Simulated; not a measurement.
# C2H3S (charge -1): search for lower mean-field states, by script

The task is a search for lower mean-field states, for C2H3S (charge -1).

Program: an electronic-structure code through its Python package. Level of theory: Hartree-Fock/6-31G*. These are calculated values, not measurements.

**1. The system**

Bond lengths: C1–C2 1.339 Å, C2–S3 1.719 Å, C1–H4 1.084 Å, C1–H5 1.082 Å, C2–H6 1.089 Å. Angles: C1–C2–S3 128.8°, C1–C2–H6 116.1°, S3–C2–H6 115.2°, C2–C1–H4 120.5°, C2–C1–H5 120.9°, H4–C1–H5 118.6°.

No structure file is read: the coordinates are typed or built in the script.

**2. The code**

states_c2h3s.py reads:

```python
# -*- coding: utf-8 -*-
"""Does a wider search find a lower mean-field state of C2H3S(-)?"""

import dft as az
from ase import Atoms
import numpy as np

atoms = Atoms(["C", "C", "S", "H", "H", "H"], positions=[
    [-0.7355, -0.1254, -0.0297],
    [0.5602, 0.2071, 0.0217],
    [1.9346, -0.8233, 0.0878],
    [-1.0363, -1.1673, -0.0337],
    [-1.5037, 0.6356, -0.0682],
    [0.7807, 1.2733, 0.0221],
])
system = az.Crystal.molecule_from_ase(atoms)
symbols = [site.symbol for site in system.cartesian_sites]

start = np.array([site.position_ang for site in system.cartesian_sites])
for factor in [1.0, 1.3]:
    xyz = (start - start.mean(axis=0)) * factor
    scaled = az.Crystal.molecule()
    for symbol, place in zip(symbols, xyz):
        scaled = scaled.atom(symbol, place.tolist())
    setup = scaled.calculation().basis(gaussian="6-31G*").functional("hf").charge(-1).spin("collinear")
    for search in ("off", "standard"):
        try:
            summary = setup.scf(lower_state_search=search).run(threads=1, pin="off").report
        except az.DftError as error:
            print(f"x{factor} search {search}: {type(error).__name__}")
            continue
        state = summary["mean_field"]["state"]
        print(f"all distances x{factor}, search {search:8s} E = {summary['free_energy_ev']:.5f} eV  <S^2> = {abs(state['spin_squared']):.3f}  other states met: {len(summary['mean_field']['others'])}")
```

**3. What the engine is handed**

The package turns the script's settings into the engine's input (first run):

```yaml
crystal:
  periodic: [false, false, false]
  atoms:
    - { symbol: C, position_ang: [-0.7355, -0.12540000000000004, -0.029700000000000004] }
    - { symbol: C, position_ang: [0.5602, 0.20709999999999998, 0.021699999999999997] }
    - { symbol: S, position_ang: [1.9346, -0.8233, 0.0878] }
    - { symbol: H, position_ang: [-1.0363, -1.1673, -0.0337] }
    - { symbol: H, position_ang: [-1.5037, 0.6356, -0.0682] }
    - { symbol: H, position_ang: [0.7807, 1.2733, 0.022099999999999998] }
basis:
  gaussian:
    orbitals: "6-31G*"
hamiltonian:
  xc: hf
magnetization:
  spin_polarized: true
total_charge: -1.0
scf:
  lower_state_search: "off"
```

**4. The run**

Run with:

```
python states_c2h3s.py
```

Output:

```text
all distances x1.0, search off      E = -12924.70924 eV  <S^2> = 0.000  other states met: 0
all distances x1.0, search standard E = -12924.70924 eV  <S^2> = 0.000  other states met: 0
all distances x1.3, search off      E = -12916.46726 eV  <S^2> = 0.000  other states met: 0
all distances x1.3, search standard E = -12917.66882 eV  <S^2> = 1.041  other states met: 8
```

Wall time 4.4 s (1 thread of Arm Neoverse V1, shared host); peak memory 0.18 GiB.

**5. What changed from run to run**

The engine's inputs for the other runs:

Run 2, against run 1:

```diff
@@ -19 +19 @@
-  lower_state_search: "off"
+  lower_state_search: standard
```

Run 3, against run 1:

```diff
@@ -4,6 +4,6 @@
-    - { symbol: C, position_ang: [-0.7355, -0.12540000000000004, -0.029700000000000004] }
-    - { symbol: C, position_ang: [0.5602, 0.20709999999999998, 0.021699999999999997] }
-    - { symbol: S, position_ang: [1.9346, -0.8233, 0.0878] }
-    - { symbol: H, position_ang: [-1.0363, -1.1673, -0.0337] }
-    - { symbol: H, position_ang: [-1.5037, 0.6356, -0.0682] }
-    - { symbol: H, position_ang: [0.7807, 1.2733, 0.022099999999999998] }
+    - { symbol: C, position_ang: [-0.95615, -0.16302000000000005, -0.038610000000000005] }
+    - { symbol: C, position_ang: [0.72826, 0.26922999999999997, 0.028209999999999995] }
+    - { symbol: S, position_ang: [2.51498, -1.0702900000000002, 0.11414] }
+    - { symbol: H, position_ang: [-1.34719, -1.51749, -0.04381] }
+    - { symbol: H, position_ang: [-1.9548100000000002, 0.8262800000000001, -0.08866] }
+    - { symbol: H, position_ang: [1.01491, 1.6552900000000002, 0.02873] }
```

Run 4, against run 1:

```diff
@@ -4,6 +4,6 @@
-    - { symbol: C, position_ang: [-0.7355, -0.12540000000000004, -0.029700000000000004] }
-    - { symbol: C, position_ang: [0.5602, 0.20709999999999998, 0.021699999999999997] }
-    - { symbol: S, position_ang: [1.9346, -0.8233, 0.0878] }
-    - { symbol: H, position_ang: [-1.0363, -1.1673, -0.0337] }
-    - { symbol: H, position_ang: [-1.5037, 0.6356, -0.0682] }
-    - { symbol: H, position_ang: [0.7807, 1.2733, 0.022099999999999998] }
+    - { symbol: C, position_ang: [-0.95615, -0.16302000000000005, -0.038610000000000005] }
+    - { symbol: C, position_ang: [0.72826, 0.26922999999999997, 0.028209999999999995] }
+    - { symbol: S, position_ang: [2.51498, -1.0702900000000002, 0.11414] }
+    - { symbol: H, position_ang: [-1.34719, -1.51749, -0.04381] }
+    - { symbol: H, position_ang: [-1.9548100000000002, 0.8262800000000001, -0.08866] }
+    - { symbol: H, position_ang: [1.01491, 1.6552900000000002, 0.02873] }
@@ -19 +19 @@
-  lower_state_search: "off"
+  lower_state_search: standard
```

Lines on the test bed's own set-up are left out of the output.

A comment line of the script is reworded here; the code is as run.

**6. The engine's runs**

One row for each of the 4 runs:

```csv
run,search,energy from run 1 (eV),<S²>,SCF cycles,CPU time (s)
1,off,0.0000,0.00,14,0.32
2,standard,0.0000,0.00,48,0.64
3,off,8.2420,0.00,16,0.32
4,standard,7.0404,1.04,217,2.6
```

**7. Outcome**

| quantity | value |
| --- | --- |
| lower state found by the search | 1.202 eV lower at distances × 1.3 |
| runs compared | 4 |

In words: Where bonds are stretched, a single start can end above the lowest mean-field state, which breaks spin symmetry. All 4 runs converged, in 14 to 217 cycles. Notes:
- The count of other states can hold repeated and symmetry-equivalent ends of the search; scaling all distances is a test, and for more than two atoms no physical path.
- The geometry comes from a force field and isn't relaxed at this level.
- Anions want diffuse functions, which this basis lacks.
